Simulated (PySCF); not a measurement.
Protons, H atoms and electrons added to or taken from C=CC#N. Isolated molecules, 0 K electronic values unless said otherwise. One relaxed conformer stands for each flexible species; it need not be the lowest. Strings in code marks are SMILES.

Calculation: PySCF with PBE-D3(BJ)/def2-TZVP // r2SCAN-D4/def2-TZVP. Excitations are Tamm–Dancoff values on a coarser integration grid. The basis has no diffuse functions, so Rydberg states are missing or too high.

| species | S1–T1 gap (TDA) (eV) | dipole moment (D) | brightest of the four lowest singlets (TDA) (eV) |
|---|---|---|---|
| neutral parent (`C=CC#N`) | 1.97 | 3.88 | 6.37 |
| proton added at C1 (`C[CH+]C#N` (not the most basic site)) | 0.40 | – | ? |
| proton added at N4 (`C(=C)C#[NH+]`) | 1.95 | – | 6.65 |
| H atom removed from C1 (`[H]/[C]=C/C#N`) | – | 4.15 | – |
| H atom removed from C2 (`C=[C]C#N`) | – | ? | – |

**Question.** Fill in the missing entries.

**Answer.** 
- proton added at C1 (`C[CH+]C#N` (not the most basic site)), brightest of the four lowest singlets (TDA) (eV): 5.67
- H atom removed from C2 (`C=[C]C#N`), dipole moment (D): 3.87
